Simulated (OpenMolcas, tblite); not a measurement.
## C3H4F2 (SMILES C/C(F)=C/F): methods side by side

C3H4F2: 9 atoms, total charge 0, spin state singlet. SMILES: `C/C(F)=C/F`. The coordinates come from a PBE0-D4/def2-TZVP relaxation.

```xyz
9

C     0.7660   -0.5385    0.6788
C     0.1188    0.3020   -0.3500
F     0.9737    0.9621   -1.1421
C    -1.1849    0.4404   -0.5331
F    -1.6906    1.2215   -1.4882
H     1.4057   -1.2916    0.2107
H     1.3926    0.0729    1.3338
H     0.0167   -1.0458    1.2864
H    -1.9240   -0.0654    0.0727
```

Quantity: the energy change with the C1–C2 bond stretched from 1.478 to 2.660 Å, in eV. The values are calculated.

```csv
level,kind,program,value (eV),less CCSD(T)/def2-SVP,CPU time (all runs)
GFN2-xTB,semi-empirical,tblite,4.87,+0.66,—
HF/def2-SVP (restricted),Hartree–Fock,OpenMolcas,5.36,+1.15,20 s
SVWN5/def2-SVP (restricted),LDA,OpenMolcas,4.61,+0.40,58 s
BLYP/def2-SVP (restricted),GGA,OpenMolcas,3.93,-0.28,79 s
M06-L/def2-SVP (restricted),meta-GGA,OpenMolcas,4.51,+0.30,97 s
TPSS/def2-SVP (restricted),meta-GGA,OpenMolcas,4.16,-0.05,1.9 min
BHLYP/def2-SVP (restricted),global hybrid,OpenMolcas,5.02,+0.81,65 s
B2PLYP/def2-SVP (restricted),double hybrid,OpenMolcas,4.53,+0.32,54 s
MP2/def2-SVP (restricted),perturbation theory,OpenMolcas,4.77,+0.56,19 s
CCSD(T)/def2-SVP (restricted),coupled cluster or CI,OpenMolcas,4.21,0.00,4.3 min
```

CCSD(T)/def2-SVP (restricted) is the highest level here, not the true value. At this stretch a single reference begins to fail. The first shape isn't each level's own minimum. The values span 3.93 to 5.36 eV. CPU times are rough (shared hosts, several kinds of processor): they show what a rung costs within a factor of a few.

Hardware for the timed run behind this: one thread of Intel Xeon at 2.5 GHz (Skylake/Cascade Lake). The machine was shared with other jobs.
